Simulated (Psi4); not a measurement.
# CH2FO (SMILES [O]CF): UMP3/aug-cc-pVDZ, part 2 of 2

Psi4 1.11. The steps go on from the part before.

## (3) The distorted shape, same level

Input file job.py:

```python
import psi4

psi4.set_memory(1600000000)
psi4.set_num_threads(1)
psi4.set_output_file('run.log', False)

m = psi4.geometry("""
0 2
O
C 1 1.303329
F 2 1.376313 1 115.35109
H 2 1.9967 1 109.44466 3 121.31978
H 2 1.109408 1 109.44183 3 -121.32005
symmetry c1
no_reorient
no_com
""")

options = {'basis': 'aug-cc-pVDZ', 'reference': 'uhf', 'puream': True, 'e_convergence': 1e-09, 'd_convergence': 1e-08, 'scf_type': 'pk', 'num_frozen_docc': 3, 'maxiter': 200, 'mp_type': 'conv'}
psi4.set_options(options)

result, w = psi4.energy("mp3", molecule=m, return_wfn=True)
print(f'total energy {result:.8f} hartree = {result * 27.211386:.5f} eV')
```

Launch:

```sh
$ python job.py
```

run.log:

```text
INFO     [psi4.driver.task_planner:259] PLANNING Atomic:  keywords={'D_CONVERGENCE': 1e-08, 'E_CONVERGENCE': 1e-09, 'MAXITER': 200, 'MP_TYPE': 'CONV', 'NUM_FROZEN_DOCC': 3, 'PUREAM': 1, 'REFERENCE': 'UHF', 'SCF_TYPE': 'PK', 'function_kwargs': {}}
INFO     [psi4.driver.driver:531] Compute energy(): method=mp3, basis=aug-cc-pvdz, molecule=default, nre=69.53825984654533
INFO     [psi4.driver.driver:534] Return energy(): -213.73107987742813

    h
    h
    h

    -----------------------------------------------------------------------

    Memory:     1.5 GiB
    Threads:    1
                ecpint, einsums, f̶o̶r̶t̶e̶, gauxc, gcp, g̶d̶m̶a̶, geometric, g̶p̶u̶_̶d̶f̶c̶c̶,
                i̶n̶t̶e̶g̶r̶a̶t̶o̶r̶x̶x̶, i̶p̶i̶, libefp, m̶d̶i̶, m̶p̶2̶d̶, m̶r̶c̶c̶, ooo,
                o̶p̶e̶n̶f̶e̶r̶m̶i̶o̶n̶p̶s̶i̶4̶, pcmsolver, p̶s̶i̶4̶f̶o̶c̶k̶c̶i̶, p̶s̶i̶x̶a̶s̶,
                p̶y̶e̶i̶n̶s̶u̶m̶s̶, r̶e̶s̶p̶, s̶i̶m̶i̶n̶t̶, s̶n̶s̶m̶p̶2̶,
                v̶2̶r̶d̶m̶_̶c̶a̶s̶s̶c̶f̶

   => Loading Basis Set <=

    Name: AUG-CC-PVDZ
    Role: ORBITAL
    Keyword: BASIS

         ---------------------------------------------------------
                                   SCF
                              UHF Reference
                        1 Threads,   1525 MiB Core
         ---------------------------------------------------------

  ==> Geometry <==

    Molecular point group: c1
    Full point group: C1

    Geometry (in Angstrom), charge = 0, multiplicity = 2:

       Center              X                  Y                   Z               Mass
    ------------   -----------------  -----------------  -----------------  -----------------
         O           -0.014698162809     0.450842290347    -1.127665961128    15.994914619570
         C           -0.014698162809     0.450842290347     0.175663038872    12.000000000000
         F           -0.014698162809    -0.792933309369     0.764950516697    18.998403162730
         H            1.593752084304     1.429556081296     0.840356959387     1.007825032230
         H           -0.908399554246     0.994649697745     0.544929117828     1.007825032230

  Running in c1 symmetry.

  Rotational constants: A =      1.38596  B =      0.35344  C =      0.31215 [cm^-1]
  Rotational constants: A =  41550.00636  B =  10595.98911  C =   9358.06606 [MHz]
  Nuclear repulsion =   69.538259846545330

  Charge       = 0
  Multiplicity = 2
  Electrons    = 25
  Nalpha       = 13
  Nbeta        = 12

  ==> Algorithm <==

  SCF Algorithm Type is PK.
  DIIS enabled.
  MOM disabled.
  Fractional occupation disabled.
  Guess Type is SAD.
  Energy threshold   = 1.00e-09
  Density threshold  = 1.00e-08
  Integral threshold = 1.00e-12

  ==> Primary Basis <==

  Basis Set: AUG-CC-PVDZ
    Blend: AUG-CC-PVDZ
    Number of shells: 37
    Number of basis functions: 87
    Number of Cartesian functions: 93
    Spherical Harmonics?: true
    Max angular momentum: 2

  ==> Integral Setup <==

  Using in-core PK algorithm.
   Calculation information:
      Number of atoms:                   5
      Number of AO shells:              37
      Number of primitives:             89
      Number of atomic orbitals:        93
      Number of basis functions:        87

      Integral cutoff                 1.00e-12
      Number of threads:                 1

  Performing in-core PK
  Using 14657412 doubles for integral storage.
  We computed 247388 shell quartets total.
  Whereas there are 247456 unique shell quartets.

  ==> DiskJK: Disk-Based J/K Matrices <==

    J tasked:                  Yes
    K tasked:                  Yes
    wK tasked:                  No
    Memory [MiB]:             1144
    Schwarz Cutoff:          1E-12

  Minimum eigenvalue in the overlap matrix is 7.9748859069E-04.
  Reciprocal condition number of the overlap matrix is 1.0948722878E-04.
    Using symmetric orthogonalization.

  ==> Pre-Iterations <==

  SCF Guess: Superposition of Atomic Densities via on-the-fly atomic UHF (no occupation information).

   -------------------------
    Irrep   Nso     Nmo
   -------------------------
     A         87      87
   -------------------------
    Total      87      87
   -------------------------

  ==> Iterations <==

                        Total Energy        Delta E     RMS |[F,P]|

   @UHF iter SAD:  -212.16820502242282   -2.12168e+02   0.00000e+00
   @UHF iter   1:  -212.99509069477287   -8.26886e-01   6.33129e-03 DIIS/ADIIS
   @UHF iter   2:  -213.05254171807147   -5.74510e-02   6.45115e-03 DIIS/ADIIS
   @UHF iter   3:  -213.17892429395008   -1.26383e-01   1.01554e-03 DIIS/ADIIS
   @UHF iter   4:  -213.19353452285441   -1.46102e-02   7.14146e-04 DIIS/ADIIS
   @UHF iter   5:  -213.20178430460817   -8.24978e-03   4.73505e-04 DIIS/ADIIS
   @UHF iter   6:  -213.20789526550530   -6.11096e-03   4.07871e-04 DIIS/ADIIS
   @UHF iter   7:  -213.21260453497081   -4.70927e-03   3.59405e-04 DIIS/ADIIS
   @UHF iter   8:  -213.21960799574282   -7.00346e-03   1.10221e-04 DIIS/ADIIS
   @UHF iter   9:  -213.21981860390594   -2.10608e-04   6.24921e-05 DIIS
   @UHF iter  10:  -213.21993279316007   -1.14189e-04   3.43530e-05 DIIS
   @UHF iter  11:  -213.21996596850894   -3.31753e-05   2.05913e-05 DIIS
   @UHF iter  12:  -213.21997540853346   -9.44002e-06   2.13800e-05 DIIS
   @UHF iter  13:  -213.21998839157271   -1.29830e-05   1.31299e-05 DIIS
   @UHF iter  14:  -213.21999427985276   -5.88828e-06   1.09376e-05 DIIS
   @UHF iter  15:  -213.22000157149006   -7.29164e-06   6.31263e-06 DIIS
   @UHF iter  16:  -213.22000603028425   -4.45879e-06   2.59634e-06 DIIS
   @UHF iter  17:  -213.22000648217775   -4.51893e-07   1.56784e-06 DIIS
   @UHF iter  18:  -213.22000653463851   -5.24608e-08   5.05169e-07 DIIS
   @UHF iter  19:  -213.22000653819651   -3.55800e-09   2.05832e-07 DIIS
   @UHF iter  20:  -213.22000653879141   -5.94895e-10   8.90659e-08 DIIS
   @UHF iter  21:  -213.22000653890572   -1.14312e-10   3.76957e-08 DIIS
   @UHF iter  22:  -213.22000653892340   -1.76783e-11   1.62743e-08 DIIS
   @UHF iter  23:  -213.22000653892613   -2.72848e-12   8.54667e-09 DIIS
  Energy and wave function converged.

  ==> Post-Iterations <==

   @Spin Contamination Metric:   4.549793824E-01
   @S^2 Expected:                7.500000000E-01
   @S^2 Observed:                1.204979382E+00
   @S   Expected:                5.000000000E-01
   @S   Observed:                5.000000000E-01

    Orbital Energies [Eh]
    ---------------------

    Alpha Occupied:

       1A    -26.333560     2A    -20.672830     3A    -11.418947
       4A     -1.636910     5A     -1.456648     6A     -0.899656
       7A     -0.761101     8A     -0.730141     9A     -0.710068
      10A     -0.651159    11A     -0.612022    12A     -0.549139
      13A     -0.505377

    Alpha Virtual:

      14A      0.037454    15A      0.060611    16A      0.084961
      17A      0.087211    18A      0.117945    19A      0.139553
      20A      0.172326    21A      0.209111    22A      0.227266
      23A      0.233672    24A      0.249306    25A      0.304711
      26A      0.307811    27A      0.321432    28A      0.338851
      29A      0.351604    30A      0.381738    31A      0.410137
      32A      0.439730    33A      0.467794    34A      0.501388
      35A      0.510998    36A      0.548399    37A      0.571591
      38A      0.591061    39A      0.656599    40A      0.699937
      41A      0.714035    42A      0.736033    43A      0.821505
      44A      0.845480    45A      0.887436    46A      0.983583
      47A      1.093516    48A      1.158831    49A      1.164611
      50A      1.198498    51A      1.249038    52A      1.373438
      53A      1.432503    54A      1.471079    55A      1.480340
      56A      1.501805    57A      1.594262    58A      1.688279
      59A      1.705676    60A      1.744379    61A      1.767281
      62A      1.788710    63A      1.804299    64A      1.817443
      65A      1.898027    66A      1.956054    67A      2.043998
      68A      2.102901    69A      2.166650    70A      2.193708
      71A      2.272148    72A      2.282257    73A      2.490613
      74A      2.545338    75A      2.721980    76A      3.027531
      77A      3.492365    78A      3.593726    79A      3.604575
      80A      3.677717    81A      3.747993    82A      3.882290
      83A      4.940374    84A      4.958714    85A      5.034264
      86A      5.053291    87A      5.092059

    Beta Occupied:

       1A    -26.337304     2A    -20.638210     3A    -11.440733
       4A     -1.647213     5A     -1.362168     6A     -0.909772
       7A     -0.760348     8A     -0.725565     9A     -0.714329
      10A     -0.607901    11A     -0.523508    12A     -0.495510

    Beta Virtual:

      13A      0.017674    14A      0.041360    15A      0.065136
      16A      0.086743    17A      0.089330    18A      0.123464
      19A      0.147796    20A      0.188950    21A      0.218742
      22A      0.234095    23A      0.245668    24A      0.268071
      25A      0.307355    26A      0.315707    27A      0.320292
      28A      0.339728    29A      0.356487    30A      0.399241
      31A      0.425902    32A      0.451796    33A      0.477478
      34A      0.488511    35A      0.513323    36A      0.553406
      37A      0.571065    38A      0.594493    39A      0.655765
      40A      0.713528    41A      0.719920    42A      0.738653
      43A      0.844738    44A      0.867594    45A      0.939983
      46A      0.984806    47A      1.095790    48A      1.170173
      49A      1.184745    50A      1.220851    51A      1.251922
      52A      1.374507    53A      1.434804    54A      1.480192
      55A      1.485943    56A      1.510053    57A      1.619553
      58A      1.678352    59A      1.732324    60A      1.755696
      61A      1.778875    62A      1.796669    63A      1.827811
      64A      1.893029    65A      1.936846    66A      1.952198
      67A      2.062161    68A      2.119303    69A      2.162601
      70A      2.197138    71A      2.267264    72A      2.278062
      73A      2.485959    74A      2.541783    75A      2.720042
      76A      3.045032    77A      3.491822    78A      3.670371
      79A      3.681690    80A      3.750401    81A      3.764249
      82A      3.914904    83A      4.933180    84A      4.953554
      85A      5.027124    86A      5.051999    87A      5.088489

    Final Occupation by Irrep:
              A
    DOCC [    12 ]
    SOCC [     1 ]
    NA   [    13 ]
    NB   [    12 ]

  @UHF Final Energy:  -213.22000653892613

   => Energetics <=

    Nuclear Repulsion Energy =             69.5382598465453299
    One-Electron Energy =                -432.4164149189840600
    Two-Electron Energy =                 149.6581485335126160
    Total Energy =                       -213.2200065389261283

  UHF NO Occupations:
  HONO-2 :   11  A 1.9982940
  HONO-1 :   12  A 1.7449191
  HONO-0 :   13  A 1.0000000
  LUNO+0 :   14  A 0.2550809
  LUNO+1 :   15  A 0.0017060
  LUNO+2 :   16  A 0.0013921
  LUNO+3 :   17  A 0.0008723

Computation Completed

Properties will be evaluated at   0.000000,   0.000000,   0.000000 [a0]

Properties computed using the SCF density matrix

 Multipole Moments:

 ------------------------------------------------------------------------------------
     Multipole            Electronic (a.u.)      Nuclear  (a.u.)        Total (a.u.)
 ------------------------------------------------------------------------------------

 L = 1.  Multiply by 2.5417464519 to convert [e a0] to [Debye]
 Dipole X            :         -0.8433480            0.6562920           -0.1870560
 Dipole Y            :         -2.4069514            3.0228022            0.6158509
 Dipole Z            :         -0.1727198            0.5716257            0.3989059
 Magnitude           :                                                    0.7572240

 ------------------------------------------------------------------------------------

	total time  =          3 seconds =       0.05 minutes
 MINTS: Wrapper to libmints.

   Calculation information:
      Number of threads:                 1
      Number of atoms:                   5
      Number of AO shells:              37
      Number of SO shells:              37
      Number of primitives:             89
      Number of atomic orbitals:        93
      Number of basis functions:        87

      Number of irreps:                  1
      Integral cutoff                 1.00e-12
      Number of functions per irrep: [  87 ]

 OEINTS: Overlap, kinetic, potential, dipole, and quadrupole integrals
         stored in file 35.

      Computing two-electron integrals...done
      Computed 5721086 non-zero two-electron integrals.
        Stored in file 33.

  Module OCC Options:
  ----------------------------------------------------------------------------
  ACTIVE                        => (empty)
  BASIS_RELATIVISTIC            => (empty)
  BENCH                         => (empty)
  CACHELEVEL                    => (empty)
  CCL_ENERGY                    => (empty)
  CC_MAXITER                    => (empty)
  CC_TYPE                       => (empty)
  CEPA_OS_SCALE                 => (empty)
  CEPA_SOS_SCALE                => (empty)
  CEPA_SS_SCALE                 => (empty)
  CEPA_TYPE                     => (empty)
  CI_TYPE                       => (empty)
  CUBEPROP_BASIS_FUNCTIONS      => (empty)
  CUBEPROP_FILEPATH             => (empty)
  CUBEPROP_ISOCONTOUR_THRESHOLD => (empty)
  CUBEPROP_ORBITALS             => (empty)
  CUBEPROP_TASKS                => (empty)
  CUBIC_BASIS_TOLERANCE         => (empty)
  CUBIC_BLOCK_MAX_POINTS        => (empty)
  CUBIC_GRID_OVERAGE            => (empty)
  CUBIC_GRID_SPACING            => (empty)
  CUTOFF                        => (empty)
  DDX                           => (empty)
  DEBUG                         => (empty)
  DERTYPE                       => (empty)
  DF_BASIS_CC                   => (empty)
  DIE_IF_NOT_CONVERGED          => (empty)
  DIIS_MAX_VECS                 => (empty)
  DIIS_MIN_VECS                 => (empty)
  DKH_ORDER                     => (empty)
  DOCC                          => (empty)
  DO_DIIS                       => (empty)
  DO_LEVEL_SHIFT                => (empty)
  DO_SCS                        => (empty)
  DO_SOS                        => (empty)
  E3_SCALE                      => (empty)
  EA_POLES                      => (empty)
  EKT_EA                        => (empty)
  EKT_IP                        => (empty)
  EP_EA_POLES                   => (empty)
  EP_IP_POLES                   => (empty)
  EP_MAXITER                    => (empty)
  EXTERNAL_POTENTIAL_SYMMETRY   => (empty)
  E_CONVERGENCE                 => 1e-09           !
  FREEZE_CORE                   => (empty)
  FREEZE_CORE_POLICY            => (empty)
  FROZEN_DOCC                   => (empty)
  FROZEN_UOCC                   => (empty)
  INTEGRAL_PACKAGE              => (empty)
  IP_POLES                      => (empty)
  LEVEL_SHIFT                   => (empty)
  LITERAL_CFOUR                 => (empty)
  LS_THC_BASIS_TOLERANCE        => (empty)
  LS_THC_DF                     => (empty)
  LS_THC_PRUNING_SCHEME         => (empty)
  LS_THC_RADIAL_POINTS          => (empty)
  LS_THC_SPHERICAL_POINTS       => (empty)
  LS_THC_S_EPSILON              => (empty)
  LS_THC_WEIGHTS_TOLERANCE      => (empty)
  MAT_NUM_COLUMN_PRINT          => (empty)
  MAX_MOGRAD_CONVERGENCE        => (empty)
  MAX_RADIAL_MOMENT             => (empty)
  MBIS_D_CONVERGENCE            => (empty)
  MBIS_MAXITER                  => (empty)
  MBIS_PRUNING_SCHEME           => (empty)
  MBIS_RADIAL_POINTS            => (empty)
  MBIS_SPHERICAL_POINTS         => (empty)
  MOGRAD_DAMPING                => (empty)
  MOLDEN_WITH_VIRTUAL           => (empty)
  MO_MAXITER                    => (empty)
  MO_READ                       => (empty)
  MO_STEP_MAX                   => (empty)
  MO_WRITE                      => (empty)
  MP2_OS_SCALE                  => (empty)
  MP2_SOS_SCALE                 => (empty)
  MP2_SOS_SCALE2                => (empty)
  MP2_SS_SCALE                  => (empty)
  MP2_TYPE                      => (empty)
  MP_TYPE                       => CONV            !
  NAT_ORBS                      => (empty)
  NUM_FROZEN_DOCC               => 3               !
  NUM_FROZEN_UOCC               => (empty)
  NUM_GPUS                      => (empty)
  OCC_ORBS_PRINT                => (empty)
  OEPROP                        => (empty)
  OPT_METHOD                    => (empty)
  ORBITAL_OPTIMIZER_PACKAGE     => (empty)
  ORB_OPT                       => FALSE           !
  ORB_RESP_SOLVER               => (empty)
  ORTH_TYPE                     => (empty)
  OS_SCALE                      => (empty)
  PARENT_SYMMETRY               => (empty)
  PCG_BETA_TYPE                 => (empty)
  PCG_CONVERGENCE               => (empty)
  PCG_MAXITER                   => (empty)
  PCM                           => (empty)
  PE                            => (empty)
  PRINT                         => (empty)
  PRINT_NOONS                   => (empty)
  PROPERTIES                    => (empty)
  PROPERTIES_ORIGIN             => (empty)
  PUREAM                        => TRUE            !
  QC_MODULE                     => (empty)
  RAS1                          => (empty)
  RAS2                          => (empty)
  RAS3                          => (empty)
  RAS4                          => (empty)
  RELATIVISTIC                  => (empty)
  RELAXED                       => (empty)
  REMP_A                        => (empty)
  RESTRICTED_DOCC               => (empty)
  RESTRICTED_UOCC               => (empty)
  RMS_MOGRAD_CONVERGENCE        => (empty)
  R_CONVERGENCE                 => (empty)
  SCF_TYPE                      => PK              !
  SCREENING                     => (empty)
  SCS_TYPE                      => (empty)
  SOCC                          => (empty)
  SOS_TYPE                      => (empty)
  SPIN_SCALE_TYPE               => NONE            !
  SS_SCALE                      => (empty)
  SYMMETRIZE                    => (empty)
  TPDM_ABCD_TYPE                => (empty)
  WFN                           => (empty)
  WFN_TYPE                      => OMP3            !
  WRITER_FILE_LABEL             => (empty)
  ZORA_BASIS_TOLERANCE          => (empty)
  ZORA_NR_DEBUG                 => (empty)
  ZORA_PRUNING_SCHEME           => (empty)
  ZORA_RADIAL_POINTS            => (empty)
  ZORA_SPHERICAL_POINTS         => (empty)

 ==============================================================================
 ==============================================================================
 ==============================================================================

                             MP3

 ==============================================================================
 ==============================================================================
 ==============================================================================

	MO spaces per irreps...

	IRREP   FC   AOCC  BOCC  AVIR    BVIR  FV
	==========================================
	   A     3    10     9    74     75     0
	==========================================

	Computing MP2 energy using SCF MOs (Canonical MP2)...
	==============================================================================
	Nuclear Repulsion Energy (a.u.)    :    69.53825984654533
	SCF Energy (a.u.)                  :  -213.22000653892613
	REF Energy (a.u.)                  :  -213.22000653892613
	Alpha-Alpha Contribution (a.u.)    :    -0.06828191504637
	Alpha-Beta Contribution (a.u.)     :    -0.36420378305807
	Beta-Beta Contribution (a.u.)      :    -0.06649303453247
	Scaled_SS Correlation Energy (a.u.):    -0.04492498319295
	Scaled_OS Correlation Energy (a.u.):    -0.43704453966968
	SCS-MP2 Total Energy (a.u.)        :  -213.70197606178874
	SOS-MP2 Total Energy (a.u.)        :  -213.69347145690162
	SCSN-MP2 Total Energy (a.u.)       :  -213.45721045018490
	SCS-MP2-VDW Total Energy (a.u.)    :  -213.75357485602987
	SOS-PI-MP2 Total Energy (a.u.)     :  -213.72989183520744
	MP2 Correlation Energy (a.u.)      :    -0.49897873263691
	MP2 Total Energy (a.u.)            :  -213.71898527156304
	==============================================================================

	Computing MP3 energy using SCF MOs (Canonical MP3)...
	==============================================================================
	Nuclear Repulsion Energy (a.u.)    :    69.53825984654533
	SCF Energy (a.u.)                  :  -213.22000653892613
	REF Energy (a.u.)                  :  -213.22000653892613
	Alpha-Alpha Contribution (a.u.)    :    -0.06298986214864
	Alpha-Beta Contribution (a.u.)     :    -0.38626122451671
	Beta-Beta Contribution (a.u.)      :    -0.06182225183666
	MP2.5 Correlation Energy (a.u.)    :    -0.50502603556946
	MP2.5 Total Energy (a.u.)          :  -213.72503257449557
	SCS-MP3 Total Energy (a.u.)        :  -213.70499971325501
	3rd Order Energy (a.u.)            :    -0.01209460586509
	MP3 Correlation Energy (a.u.)      :    -0.51107333850200
	MP3 Total Energy (a.u.)            :  -213.73107987742813
	==============================================================================

	total time  =         17 seconds =       0.28 minutes
```

On the terminal:

```text
total energy -213.73107988 hartree = -5815.91891 eV
```

Run time: 24 s. Hardware: 1 thread of AMD EPYC 7R43 (Zen 3), shared host; peak memory 0.71 GiB.

## (4) What came out

What follows sums up all 2 parts.

At UMP3/aug-cc-pVDZ, 3 core orbitals frozen:

| quantity | value |
| --- | --- |
| first shape: total energy | -213.83157 Eh |
| first shape: HOMO energy (Hartree–Fock orbitals) (highest over α and β) | -14.04 eV |
| first shape: LUMO energy (Hartree–Fock orbitals) (lowest over α and β) | 0.92 eV |
| first shape: correlation energy (3 core orbitals frozen) | -517.8 mEh |
| first shape: ⟨S²⟩ of the reference determinant | 0.761 |
| distorted shape: total energy | -213.73108 Eh |
| distorted shape: HOMO energy (Hartree–Fock orbitals) (highest over α and β) | -13.48 eV |
| distorted shape: LUMO energy (Hartree–Fock orbitals) (lowest over α and β) | 0.48 eV |
| distorted shape: correlation energy (3 core orbitals frozen) | -511.1 mEh |
| distorted shape: ⟨S²⟩ of the reference determinant | 1.205 |
| energy change with the C2–H4 bond stretched from 1.109 to 1.997 Å | 2.734 eV |

In words: With the C2–H4 bond stretched from 1.109 to 1.997 Å the energy rises by 2.73 eV (63 kcal/mol). The first shape isn't relaxed at this level, so the change isn't measured from a minimum. ⟨S²⟩ (distorted shape) is 1.20 where a pure doublet has 0.75: the reference is spin-contaminated.
